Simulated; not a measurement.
Molecule: 2-methylidenebut-3-enylsilane, C5H10Si (charge 0, singlet). SMILES: C=CC(=C)C[SiH3]
Structure (B3LYP-D3(BJ)/def2-TZVP minimum search):
```
C
C 1 1.3397
H 2 1.0823 1 121.77
H 2 1.0823 3 117.05 1 -179.83
C 1 1.4634 2 119.28 3 179.83
C 5 1.3331 1 126.63 2 -179.94
H 6 1.0815 5 120.95 1 179.85
H 6 1.0818 7 116.43 5 -179.71
H 5 1.0857 6 118.58 7 -0.03
C 1 1.5037 2 121.42 3 -1.68
H 10 1.0921 1 109.90 2 24.44
H 10 1.0921 11 106.73 1 -120.66
Si 10 1.8920 11 106.78 12 -116.35
H 13 1.4798 10 111.55 11 -177.85
H 13 1.4815 14 108.95 10 -120.74
H 13 1.4843 14 108.71 15 -118.45
```
Unstable Hartree-Fock reference: C=CC(=C)C[SiH3].

Wanted: enthalpy of formation at 298 K (from the atomisation energy, B3LYP-D3(BJ)/def2-TZVP harmonic zero-point and thermal terms from the program, and the atoms' enthalpies of formation in the G2/97 table, which holds older values for B and Si; no spin-orbit terms, and no core term in the frozen-core levels), in kJ/mol. Correlated levels leave the core frozen unless marked. UHF or UKS for open shells. Spin-orbit coupling is left out. No relativistic terms. The coupled-cluster limit lacks core correlation, which all-electron functionals hold. Basis-set limits of correlation are two-point, X^-3; Hartree-Fock from the larger set.

```json
[
 {"level": "PBE0-D3(BJ)/def2-TZVP", "program": "unnamed code + dftd3", "enthalpy of formation at 298 K (kJ/mol)": "88.5"},
 {"level": "PBE0-D4/def2-TZVP", "program": "unnamed code + dftd4", "enthalpy of formation at 298 K (kJ/mol)": "90.7"},
 {"level": "CAM-B3LYP-D3(BJ)/def2-TZVPD", "program": "unnamed code + dftd3", "enthalpy of formation at 298 K (kJ/mol)": "103.4"},
 {"level": "LC-wPBE-D3(BJ)/def2-TZVPD", "program": "unnamed code + dftd3", "enthalpy of formation at 298 K (kJ/mol)": "122.1"},
 {"level": "RPA@PBE/cc-pV(T+d)Z", "program": "unnamed code", "enthalpy of formation at 298 K (kJ/mol)": "537.0"},
 {"level": "RPA@PBE/cc-pV(Q+d)Z", "program": "unnamed code", "enthalpy of formation at 298 K (kJ/mol)": "465.1"},
 {"level": "MP2/STO-3G", "program": "unnamed code", "enthalpy of formation at 298 K (kJ/mol)": "-168.8"},
 {"level": "CCSD/aug-cc-pV(D+d)Z", "program": "unnamed code", "enthalpy of formation at 298 K (kJ/mol)": "600.5"},
 {"level": "CCSD(T)/6-31G*", "program": "unnamed code", "enthalpy of formation at 298 K (kJ/mol)": "671.1"},
 {"level": "CCSD(T)/CBS(cc-pV(T+d)Z,cc-pV(Q+d)Z)", "program": "unnamed code", "enthalpy of formation at 298 K (kJ/mol)": "129.8"}
]
```
